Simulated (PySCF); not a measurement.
Ionisation of oxalic acid

Molecule: oxalic acid, `O=C(O)C(=O)O` (C2H2O4). Atom numbers as in the mapped SMILES `[O:1]=[C:2]([OH:3])[C:4](=[O:5])[OH:6]`.

Computed at ωB97X-D3(BJ)/ma-def2-TZVP // PBE0-D3(BJ)/def2-SVP with PySCF (density fitting, grid level 2). Thermal corrections: PBE0-D3(BJ)/def2-SVP frequencies, unscaled, ideal gas at 298.15 K and 1 bar, quasi-RRHO entropy.

Frontier levels of the parent: HOMO -10.86 eV, LUMO 0.18 eV.

Oxidation to the radical cation:
| Quantity | Value |
| --- | --- |
| Vertical ionisation energy (electronic) | 11.03 eV |
| Adiabatic ionisation energy (with zero-point energy) | 10.64 eV |
| Adiabatic, electronic part | 10.70 eV |
| Vertical gap at the product's structure | 10.26 eV |
| Inner reorganisation energy (four-point) | 764 meV |
| Relaxation of product / of parent | 328 / 436 meV |
| ⟨S²⟩ of the product | 0.762 |
| Largest spin populations | O5 0.46, O1 0.46 |
| Largest changes of atomic charge | O5 0.28, O1 0.28, O6 0.10, O3 0.10 |
| Distances that move most (Å) | C2–C4 1.534 → 1.624; C4–O6 1.326 → 1.280; C2–O3 1.326 → 1.280; O6–H 0.970 → 0.980 |

Measured values (NIST Chemistry WebBook, evaluated or the median of agreeing entries): vertical ionisation energy 11.20 eV (computed 11.03, difference -0.17).

Run with `OMP_NUM_THREADS=1 python redox_run.py task.json out` on 1 thread of Intel Xeon Platinum 8175M @ 2.50GHz, a shared host. Structures, frequencies and single points: 13 min of wall time.
